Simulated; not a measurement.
**Smallest direct gap on the k points sampled of CaB6-type CaB₆ at two levels of theory**

No measured value is used here.

```
level (code)          value (eV)  cell (Å³/atom)
--------------------  ----------  --------------
HSE06                 …           10.10
PBE0               1.06           10.10
```

### Question
Fill in the missing entries.

### Answer

- HSE06, value (eV): 0.41

Computed values are for a static lattice. Values are at the level's own equilibrium cell, with the boron position relaxed. The program's density-functional and Hartree–Fock values are scalar-relativistic unless marked +SOC, with PAW data made under PBE.
